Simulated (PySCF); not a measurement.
Structure problem from calculated spectra and properties.

Elements present: C and H. Monoisotopic mass: 68.0626 u.

* Couplings: largest of the computed one-bond spin–spin couplings (means over like bonds): 13C–1H +234.7, 13C–1H +167.4, 13C–1H +135.5 (×3), 13C–1H +130.5 (×3), 13C–13C +66.3, 13C–13C +61.0, 13C–13C +47.0, 13C–13C +13.4 Hz [B3LYP/pcJ-1, spin–dipole term left out]
* UV, strongest line: among the 10 lowest singlet transitions: S3 at 6.31 eV (196 nm, f = 0.089) [TDDFT B3LYP/def2-SVPD]
* 1H NMR: chemical shifts (computed TMS as zero) by class: 7.25 (1 H), 2.14 (3 H), 1.52 (1 H), 1.09 (3 H) ppm [GIAO HF/pcSseg-2]
* UV, first state: lowest singlet excitation: 6.22 eV (199 nm, f = 0.002) [TDDFT B3LYP/def2-SVPD]
* Valence photoelectron: vertical ionisation energy: 8.96 eV [ΔSCF B3LYP/def2-SVPD]
* 13C NMR: chemical shifts (computed TMS as zero) by class: 139.7 (1 C), 117.2 (1 C), 26.0 (1 C), 12.5 (1 C), 11.6 (1 C) ppm [GIAO HF/pcSseg-2]
* Polarisability: 60.6 au [B3LYP/def2-SVPD]
* Triplet: lowest triplet excitation (Tamm–Dancoff): 4.21 eV [TDA B3LYP/def2-SVPD]
* Rotational structure: rotational constants A, B, C: 9.782, 3.707, 3.013 GHz [PBE0-D3(BJ)/def2-SVP]
* Dipole: 0.82 D [B3LYP/def2-SVPD]

The electronic properties come from PySCF, for the isolated species, density fitting. Levels stand in brackets. Isolated species at its PBE0-D3(BJ)/def2-SVP geometry, gas phase. NMR values are class means; diastereotopic atoms form classes of their own.

Question: Which formula fits the mass and the elements?

Answer: C5H8 (calculated 68.0626). No other formula that holds each of these elements comes within 0.0003 u with a fitting electron parity and a possible valence count.

Question: Give a SMILES that accounts for the data.

Answer: Numbering: `[CH3:1][C:2]1=[CH:3][C@@H:4]1[CH3:5]`. Its formula, C5H8, gives 2 degrees of unsaturation: 1 ring and 1 π bond in the structure found. 5 carbons fall into 5 classes; from least to most shielded: fully substituted alkene carbon [C2] (139.7 ppm), alkene CH carbon [C3] (117.2 ppm), methyl carbon [C5] (26.0 ppm), allylic carbon [C1] (12.5 ppm), allylic carbon [C4] (11.6 ppm). Hydrogen classes from least to most shielded: 1 H on an alkene CH carbon, C3 (7.25 ppm), 3 H on an allylic carbon, C1 (2.14 ppm), 1 H on an allylic carbon, C4 (1.52 ppm), 3 H on a methyl carbon, C5 (1.09 ppm, a mean of values up to 1.5 ppm apart in this geometry). The couplings run between: +234.7 Hz, alkene CH carbon [C3] and its hydrogen; +167.4 Hz, allylic carbon [C4] and its hydrogen; +135.5 Hz, allylic carbon [C1] and its hydrogen (with 2 like pairs); +130.5 Hz, methyl carbon [C5] and its hydrogen (with 2 like pairs); +66.3 Hz, fully substituted alkene carbon [C2] and alkene CH carbon [C3]; +61.0 Hz, allylic carbon [C1] and fully substituted alkene carbon [C2]; +47.0 Hz, allylic carbon [C4] and methyl carbon [C5]; +13.4 Hz, alkene CH carbon [C3] and allylic carbon [C4]. The first electron is taken from the HOMO, whose largest Löwdin shares are 0.30 on the alkene CH carbon, 0.27 on the fully substituted alkene carbon, 0.14 on an allylic carbon and 0.08 on the methyl carbon. The optimised geometry has point group C1 and is an asymmetric top. Structure: `CC1=C[C@@H]1C`. Computed isomers that give other values at the same levels: `C=C1C[C@@H]1C` (rotational constant A: 9.195 GHz; this holds for the one conformer computed); `C=C/C=C/C` (rotational constant A: 28.615 GHz; this holds for the one conformer computed); `C=C1CCC1` (rotational constant A: 10.518 GHz; this holds for the one conformer computed). The assignments are read from this structure; whether some other isomer fits the data as well wasn't checked. The mirror image fits equally.

Wall times with 13 atoms in the input: HF/pcSseg-2 NMR shielding, 28 s; PBE0-D3(BJ)/def2-SVP geometry optimisation (4 runs), 24 to 33 s each; B3LYP/pcJ-1 indirect spin-spin coupling, 32 s; TDDFT B3LYP/def2-SVPD, 65 s. They ran on one thread of Arm Neoverse V2 or Intel Xeon Platinum 8488C (where recorded). This isn't a like-for-like benchmark. Some hosts were shared with other jobs, which can slow a run.
